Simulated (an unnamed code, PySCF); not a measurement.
Pulling on the Li1–H2 bond in LiH (multiplicity 1 held). Energies count from the point at 1.591 Å.


Restricted levels (R-, RO-) in cc, def2 and unpolarised 6-31G sets keep to the state of the molecule at rest. Unrestricted levels (U-) break spin symmetry where that is lower. Active spaces are followed from rest. Full CI gives the lowest state of the spin. With two correlated electrons CCSD equals full CI. Levels need not reach the same state.

Correlated levels freeze the cores. Rows in 6-31G* carry no dispersion term and start afresh at each structure (6-31G* with six Cartesian d functions).

Codes used: unnamed code (Gaussian orbitals); PySCF for 6-31G* rows. Values without a source in brackets are computed.

| level | energy at R = 6.363 Å (kcal/mol) |
|---|---|
| R-PBE/cc-pVTZ | 72.04 |
| U-B3LYP/6-31G* | 56.77 |
| U-SCS-MP2/cc-pVTZ | 54.42 |
| U-CCSD/cc-pVTZ | 56.34 |
| R-CCSD(T)/cc-pVTZ | 56.35 |
| SC-NEVPT2 on CASSCF(2,2)/cc-pVTZ | [?] |
| FIC-NEVPT4(SD) on CASSCF(2,2)/cc-pVTZ | 55.17 |
| FIC-MRCISD on CASSCF(2,2)/cc-pVTZ | 56.12 |
| FCI/cc-pVTZ | 56.35 |

### Question
Complete the blanks.

### Answer

- SC-NEVPT2 on CASSCF(2,2)/cc-pVTZ, energy at R = 6.363 Å (kcal/mol): 51.56

Doubts at one or more of the structures used: a restricted determinant that unrestricted orbitals would lower (R-PBE/cc-pVTZ, R-CCSD(T)/cc-pVTZ); a spin-contaminated determinant (U-B3LYP/6-31G*, U-SCS-MP2/cc-pVTZ, U-CCSD/cc-pVTZ); other coupled-cluster roots lie near (R-CCSD(T)/cc-pVTZ); T1 above 0.05 (R-CCSD(T)/cc-pVTZ).

The unnamed code is a program for electronic structure.
